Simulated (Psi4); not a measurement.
# C2H6Si (SMILES CC[SiH]) at M06-L/cc-pVDZ

Aim: the vertical singlet–triplet gap of C2H6Si at M06-L/cc-pVDZ, from 2 runs. 

The results are computed with Psi4 1.11.

## (1) Starting point

C2H6Si: 9 atoms, total charge 0, spin state singlet. SMILES: `CC[SiH]`. The shape is that of a PBE0-D4/def2-TZVP optimisation. This is one conformer, not always the lowest.

Bond lengths: C1–C2 1.523 Å, C2–Si3 1.891 Å, C1–H4 1.094 Å, C1–H5 1.093 Å, C1–H6 1.092 Å, C2–H7 1.095 Å, C2–H8 1.111 Å, Si3–H9 1.532 Å. Some angles: C1–C2–Si3 121.0°, C1–C2–H7 111.7°, C1–C2–H8 109.8°, Si3–C2–H7 110.3°, Si3–C2–H8 97.9°, C2–C1–H4 112.0°, C2–C1–H5 111.1°, C2–C1–H6 111.0°, C2–Si3–H9 94.7°, H7–C2–H8 104.1°.

## (2) A single-point energy at M06-L/cc-pVDZ

Contents of input.in:

```
memory 2200 MB

molecule molecule1 {
  0 1
  C     -1.12174143     0.93654827    -1.06334889
  C      0.80011004    -1.06542759    -0.30027748
  Si     2.78753501    -0.67784476     2.64315993
  H     -2.28448991     0.32711159    -2.66016747
  H     -0.18519316     2.68908028    -1.62610933
  H     -2.37803136     1.39140535     0.50928119
  H      1.98610216    -1.63423515    -1.89785195
  H     -0.19464179    -2.83024282     0.25208947
  H      0.75796915     0.77592155     4.11072124
  units bohr
  symmetry c1
  no_reorient
  no_com
}

set globals {
  basis cc-pVDZ
  reference rks
  puream true
  e_convergence 1e-09
  d_convergence 1e-08
  scf_type pk
  dft_radial_points 99
  dft_spherical_points 590
}

result, w = energy("m06-l", return_wfn=True)
oeprop(w, "LOWDIN_CHARGES", "MULLIKEN_CHARGES", "MAYER_INDICES")
```

Command:

```console
$ psi4 -i input.in -o input.out -n 1
```

input.out:

```text
Psi4 1.11 release

   => Loading Basis Set <=

    Name: CC-PVDZ
    Role: ORBITAL
    Keyword: BASIS

         ---------------------------------------------------------
                                   SCF
                              RKS Reference
                        1 Threads,   2098 MiB Core
         ---------------------------------------------------------

  ==> Geometry <==

    Molecular point group: c1
    Full point group: C1

    Geometry (in Bohr), charge = 0, multiplicity = 1:

       Center              X                  Y                   Z               Mass
    ------------   -----------------  -----------------  -----------------  -----------------
         C           -1.121741430000     0.936548270000    -1.063348890000    12.000000000000
         C            0.800110040000    -1.065427590000    -0.300277480000    12.000000000000
         SI           2.787535010000    -0.677844760000     2.643159930000    27.976926534650
         H           -2.284489910000     0.327111590000    -2.660167470000     1.007825032230
         H           -0.185193160000     2.689080280000    -1.626109330000     1.007825032230
         H           -2.378031360000     1.391405350000     0.509281190000     1.007825032230
         H            1.986102160000    -1.634235150000    -1.897851950000     1.007825032230
         H           -0.194641790000    -2.830242820000     0.252089470000     1.007825032230
         H            0.757969150000     0.775921550000     4.110721240000     1.007825032230

  Running in c1 symmetry.

  Rotational constants: A =      0.98178  B =      0.11867  C =      0.11145 [cm^-1]
  Rotational constants: A =  29433.04548  B =   3557.64733  C =   3341.30212 [MHz]
  Nuclear repulsion =   95.800476543848518

  Charge       = 0
  Multiplicity = 1
  Electrons    = 32
  Nalpha       = 16
  Nbeta        = 16

  ==> Algorithm <==

  SCF Algorithm Type is PK.
  DIIS enabled.
  MOM disabled.
  Fractional occupation disabled.
  Guess Type is SAD.
  Energy threshold   = 1.00e-09
  Density threshold  = 1.00e-08
  Integral threshold = 1.00e-12

  ==> Primary Basis <==

  Basis Set: CC-PVDZ
    Blend: CC-PVDZ
    Number of shells: 38
    Number of basis functions: 76
    Number of Cartesian functions: 79
    Spherical Harmonics?: true
    Max angular momentum: 2

  ==> DFT Potential <==

   => LibXC <=

    Version 7.1.2

   => Composite Functional: M06-L <=

    M06-L Meta-GGA XC Functional

    Deriv               =              1
    GGA                 =           TRUE
    Meta                =           TRUE

    Exchange Hybrid     =          FALSE
    MP2 Hybrid          =          FALSE

   => Exchange Functionals <=

    1.0000   XC_MGGA_X_M06_L

   => Correlation Functionals <=

    1.0000   XC_MGGA_C_M06_L

   => LibXC Density Thresholds  <==

    XC_MGGA_C_M06_L:  1.00E-12
    XC_MGGA_X_M06_L:  1.00E-15

   => Molecular Quadrature <=

    Radial Scheme          =       TREUTLER
    Pruning Scheme         =           NONE
    Nuclear Scheme         =       TREUTLER

    Blocking Scheme        =         OCTREE
    BS radius alpha        =              1
    Pruning alpha          =              1
    Radial Points          =             99
    Spherical Points       =            590
    Total Points           =         496573
    Total Blocks           =           3537
    Max Points             =            256
    Max Functions          =             76
    Weights Tolerance      =       1.00E-15

  ==> Integral Setup <==

  Using in-core PK algorithm.
   Calculation information:
      Number of atoms:                   9
      Number of AO shells:              38
      Number of primitives:            124
      Number of atomic orbitals:        79
      Number of basis functions:        76

      Integral cutoff                 1.00e-12
      Number of threads:                 1

  Performing in-core PK
  Using 8564402 doubles for integral storage.
  We computed 274726 shell quartets total.
  Whereas there are 274911 unique shell quartets.

  ==> DiskJK: Disk-Based J/K Matrices <==

    J tasked:                  Yes
    K tasked:                   No
    wK tasked:                  No
    Memory [MiB]:              254
    Schwarz Cutoff:          1E-12

  Cached 33.3% of DFT collocation blocks in 0.868 [GiB].

  Minimum eigenvalue in the overlap matrix is 6.6328202788E-03.
  Reciprocal condition number of the overlap matrix is 1.1662899309E-03.
    Using symmetric orthogonalization.

  ==> Pre-Iterations <==

  SCF Guess: Superposition of Atomic Densities via on-the-fly atomic UHF (no occupation information).

   -------------------------
    Irrep   Nso     Nmo
   -------------------------
     A         76      76
   -------------------------
    Total      76      76
   -------------------------

  ==> Iterations <==

                        Total Energy        Delta E     RMS |[F,P]|

   @RKS iter SAD:  -368.64472952811832   -3.68645e+02   0.00000e+00
   @RKS iter   1:  -368.88181815877579   -2.37089e-01   1.01643e-02 DIIS/ADIIS
   @RKS iter   2:  -367.56421818741785    1.31760e+00   2.05178e-02 DIIS/ADIIS
   @RKS iter   3:  -369.21082503505124   -1.64661e+00   1.95582e-03 DIIS/ADIIS
   @RKS iter   4:  -369.22536824516959   -1.45432e-02   8.06364e-04 DIIS/ADIIS
   @RKS iter   5:  -369.22833921651591   -2.97097e-03   1.62788e-04 DIIS/ADIIS
   @RKS iter   6:  -369.22844069511535   -1.01479e-04   4.65464e-05 DIIS
   @RKS iter   7:  -369.22845090475272   -1.02096e-05   1.99444e-05 DIIS
   @RKS iter   8:  -369.22845356938569   -2.66463e-06   2.52304e-06 DIIS
   @RKS iter   9:  -369.22845360399708   -3.46114e-08   6.93608e-07 DIIS
   @RKS iter  10:  -369.22845360627537   -2.27828e-09   2.52712e-07 DIIS
   @RKS iter  11:  -369.22845360652025   -2.44881e-10   7.35028e-08 DIIS
   @RKS iter  12:  -369.22845360653696   -1.67120e-11   2.25293e-08 DIIS
   @RKS iter  13:  -369.22845360653861   -1.64846e-12   3.59983e-09 DIIS
  Energy and wave function converged.

  ==> Post-Iterations <==

   Electrons on quadrature grid:
      Ntotal   =   31.9999955659 ; deviation = -4.434e-06

    Orbital Energies [Eh]
    ---------------------

    Doubly Occupied:

       1A    -65.844860     2A    -10.055392     3A    -10.050620
       4A     -5.247650     5A     -3.565150     6A     -3.554744
       7A     -3.551071     8A     -0.725189     9A     -0.591567
      10A     -0.447468    11A     -0.407459    12A     -0.370688
      13A     -0.346150    14A     -0.319267    15A     -0.267025
      16A     -0.194757

    Virtual:

      17A     -0.109346    18A      0.032496    19A      0.077232
      20A      0.100240    21A      0.110780    22A      0.121034
      23A      0.149101    24A      0.153117    25A      0.199919
      26A      0.292385    27A      0.315620    28A      0.330150
      29A      0.347996    30A      0.349296    31A      0.359466
      32A      0.378210    33A      0.437702    34A      0.472216
      35A      0.488376    36A      0.526713    37A      0.583894
      38A      0.616543    39A      0.629267    40A      0.636311
      41A      0.651558    42A      0.667489    43A      0.678094
      44A      0.680771    45A      0.753726    46A      0.855424
      47A      0.958674    48A      1.023154    49A      1.097179
      50A      1.188001    51A      1.293137    52A      1.398303
      53A      1.418521    54A      1.482729    55A      1.497157
      56A      1.574656    57A      1.587475    58A      1.608652
      59A      1.627817    60A      1.670406    61A      1.689701
      62A      1.712104    63A      1.731510    64A      1.831622
      65A      1.957079    66A      1.984760    67A      2.047892
      68A      2.078356    69A      2.177170    70A      2.257330
      71A      2.286752    72A      2.469945    73A      2.509022
      74A      2.539482    75A      2.553897    76A      2.629574

    Final Occupation by Irrep:
              A
    DOCC [    16 ]
    NA   [    16 ]
    NB   [    16 ]

  @RKS Final Energy:  -369.22845360653861

   => Energetics <=

    Nuclear Repulsion Energy =             95.8004765438485180
    One-Electron Energy =                -697.2132108801292816
    Two-Electron Energy =                 266.1543977906125065
    DFT Exchange-Correlation Energy =     -33.9701170608703222
    Empirical Dispersion Energy =           0.0000000000000000
    VV10 Nonlocal Energy =                  0.0000000000000000
    Total Energy =                       -369.2284536065386078

Computation Completed

Properties will be evaluated at   0.000000,   0.000000,   0.000000 [a0]

Properties computed using the SCF density matrix

 Multipole Moments:

 ------------------------------------------------------------------------------------
     Multipole            Electronic (a.u.)      Nuclear  (a.u.)        Total (a.u.)
 ------------------------------------------------------------------------------------

 L = 1.  Multiply by 2.5417464519 to convert [e a0] to [Debye]
 Dipole X            :        -35.1581158           34.7974169           -0.3606989
 Dipole Y            :          9.5433777           -9.5440618           -0.0006840
 Dipole Z            :        -27.8942386           27.5104440           -0.3837947
 Magnitude           :                                                    0.5266902

 ------------------------------------------------------------------------------------

	total time  =         43 seconds =       0.72 minutes

Properties will be evaluated at   0.000000,   0.000000,   0.000000 [a0]
OEProp: No title given, name of density matrix used for the following properties is 'SCF density'
  Mulliken Charges: (a.u.)
   Center  Symbol    Alpha    Beta     Spin     Total
       1     C     3.03998  3.03998  0.00000 -0.07997
       2     C     3.14224  3.14224  0.00000 -0.28448
       3    SI     6.90120  6.90120  0.00000  0.19759
       4     H     0.47646  0.47646  0.00000  0.04708
       5     H     0.47489  0.47489  0.00000  0.05022
       6     H     0.47340  0.47340  0.00000  0.05320
       7     H     0.46849  0.46849  0.00000  0.06302
       8     H     0.46345  0.46345  0.00000  0.07310
       9     H     0.55988  0.55988  0.00000 -0.11975

   Total alpha = 16.00000, Total beta = 16.00000, Total charge = -0.00000

  Lowdin Charges: (a.u.)
   Center  Symbol    Alpha    Beta     Spin     Total
       1     C     3.03757  3.03757  0.00000 -0.07515
       2     C     3.10958  3.10958  0.00000 -0.21916
       3    SI     6.88041  6.88041  0.00000  0.23918
       4     H     0.48739  0.48739  0.00000  0.02523
       5     H     0.48648  0.48648  0.00000  0.02704
       6     H     0.48582  0.48582  0.00000  0.02836
       7     H     0.48558  0.48558  0.00000  0.02883
       8     H     0.47309  0.47309  0.00000  0.05383
       9     H     0.55408  0.55408  0.00000 -0.10817

  Total alpha = 16.00000, Total beta = 16.00000, Total charge = -0.00000

  Mayer Bond Indices:

  Irrep: 1 Size: 9 x 9

                 1                   2                   3                   4                   5

    1     0.00000000000000     1.05616673891712     0.01530683440943     0.96805651793142     0.97342842865418
    2     1.05616673891712     0.00000000000000     1.03912335483919     0.00512844977260     0.00015998792915
    3     0.01530683440943     1.03912335483919     0.00000000000000     0.01601072254546     0.00022327756939
    4     0.96805651793142     0.00512844977260     0.01601072254546     0.00000000000000    -0.00416611715580
    5     0.97342842865418     0.00015998792915     0.00022327756939    -0.00416611715580     0.00000000000000
    6     0.97075952984565     0.00404851723866    -0.00290251399806    -0.00397999576639    -0.00269140733958
    7     0.00038612571311     0.94514136321184     0.00485430284066    -0.00145401455293    -0.00140572028023
    8     0.00213336591328     0.89882123276158     0.07111994900185    -0.00128165103343     0.00915987045249
    9     0.00032987560953     0.00147122630010     0.92346909086387     0.00066396738077    -0.00062246261217

                 6                   7                   8                   9

    1     0.97075952984565     0.00038612571311     0.00213336591328     0.00032987560953
    2     0.00404851723866     0.94514136321184     0.89882123276158     0.00147122630010
    3    -0.00290251399806     0.00485430284066     0.07111994900185     0.92346909086387
    4    -0.00397999576639    -0.00145401455293    -0.00128165103343     0.00066396738077
    5    -0.00269140733958    -0.00140572028023     0.00915987045249    -0.00062246261217
    6     0.00000000000000     0.01132980547644    -0.00129778323413     0.00405943203757
    7     0.01132980547644     0.00000000000000    -0.00070596883865     0.00850718429490
    8    -0.00129778323413    -0.00070596883865     0.00000000000000    -0.00092716076564
    9     0.00405943203757     0.00850718429490    -0.00092716076564     0.00000000000000

  Atomic Valences:

 #  #
 Irrep: 1
      1:    3.986567416993716
      2:    3.950060870970238
      3:    2.067205018071799
      4:    0.978977879121702
      5:    0.974085857217437
      6:    0.979325584260155
      7:    0.966653077865145
      8:    0.977021854257346
      9:    0.936951153108928

    Psi4 run time: 0:00:43.07
```

Run time: 44 s. Hardware: 1 thread of Intel Xeon Platinum 8488C (Sapphire Rapids), shared host; peak memory 1.3 GiB.

(Continued in part 2 of 2.)
